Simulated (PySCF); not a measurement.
C$_{2}$H$_{6}$S, charge -1, doublet, at the geometry of the source list (a state made from the parent by changing its charge; the spin is typed, not shown lowest) (in this run its highest filled SCF level lies above zero, so its values depend strongly on the basis, on diffuse functions most of all), atoms displaced at random by about 0.03 Å a coordinate. Base run: TPSS/6-31G, gradient (PySCF).

Here is a job for PySCF.
```python
from pyscf import gto, scf, dft

mol = gto.Mole()
mol.atom = '''
    C    -0.81331553    0.51424686    0.04299771
    C     0.08457914   -0.68421422   -0.13476796
    S     1.71582959   -0.44598177    0.69350281
    H    -1.79378834    0.30895892   -0.45971096
    H    -0.39244191    1.44528890   -0.37023834
    H    -0.98726608    0.69035559    1.10189222
    H    -0.30823252   -1.60229732    0.27085576
    H     0.27104114   -0.84858471   -1.16921913
    H     2.06022081    0.56679883    0.00534036
'''
mol.basis = '6-31g'
mol.charge = -1
mol.spin = 1
mol.verbose = 4
mol.build()

mf = dft.UKS(mol)
mf.xc = 'tpss'
mf.kernel()
g = mf.nuc_grad_method()
grad = g.kernel()
```

The coordinate followed is y of atom 3.

Each row names what was changed in the base input (with any setting that the change needs).

```json
[
 {"change": "base", "dE/dx (Eh/bohr)": "0.081461", "net force (Eh/bohr)": "0.000017"},
 {"change": "grids.level = 5; grid_response = on", "dE/dx (Eh/bohr)": "0.081481", "net force (Eh/bohr)": "0.000000"},
 {"change": "grids.level = 0; grid_response = on", "dE/dx (Eh/bohr)": "0.080742", "net force (Eh/bohr)": "0.000000"},
 {"change": "conv_tol = 1e-4", "dE/dx (Eh/bohr)": "0.081324", "net force (Eh/bohr)": "0.000017"},
 {"change": "grids.level = 1; grid_response = on", "dE/dx (Eh/bohr)": "0.081314", "net force (Eh/bohr)": "0.000000"},
 {"change": "finite difference step (bohr) = 1e-5; conv_tol = 1e-11", "dE/dx (Eh/bohr)": "0.081472", "net force (Eh/bohr)": "-"},
 {"change": "finite difference step (bohr) = 1e-4; conv_tol = 1e-11", "dE/dx (Eh/bohr)": "0.081471", "net force (Eh/bohr)": "-"},
 {"change": "finite difference step (bohr) = 1e-3; conv_tol = 1e-11", "dE/dx (Eh/bohr)": "0.081471", "net force (Eh/bohr)": "-"},
 {"change": "grid_response = on", "dE/dx (Eh/bohr)": "0.081470", "net force (Eh/bohr)": "0.000000"},
 {"change": "grids.level = 5; grid_response = off", "dE/dx (Eh/bohr)": "0.081481", "net force (Eh/bohr)": "0.000003"},
 {"change": "finite difference step (bohr) = 0.05; conv_tol = 1e-11", "dE/dx (Eh/bohr)": "0.081692", "net force (Eh/bohr)": "-"},
 {"change": "density fitting = on", "dE/dx (Eh/bohr)": "0.081469", "net force (Eh/bohr)": "0.000017"}
]
```

The net force is zero for an exact gradient.

Open shells are given as the SCF converged; they aren't shown to be the lowest states, and a large step between rows can be another state.
